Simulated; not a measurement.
Input:

Input:
```yaml
crystal:
  periodic: [false, false, false]
  atoms:
    - {symbol: C, position_ang: [-0.13468339, -1.70254242, -0.01346726]}
    - {symbol: C, position_ang: [0.62070568, -0.59582440, -0.00184907]}
    - {symbol: C, position_ang: [0.02614069, 0.67530082, 0.00522470]}
    - {symbol: H, position_ang: [-1.21651456, -1.66781317, -0.01784364]}
    - {symbol: H, position_ang: [0.33619508, -2.67690930, -0.01882473]}
    - {symbol: H, position_ang: [1.70529948, -0.60535527, 0.00272993]}
    - {symbol: N, position_ang: [-0.43629138, 1.72086322, 0.01115740]}
    - {symbol: H, position_ang: [-0.84391818, 2.64243120, 0.01638639]}
basis:
  gaussian:
    orbitals: def2-TZVPD
hamiltonian:
  xc: {name: wB97M-V}
total_charge: 1
output: {forces: true}
```

Predict the final energy.

-171.13760 Eh (wB97M-V/def2-TZVPD). The basis has 184 functions.

It need not be the lowest isomer of its formula.
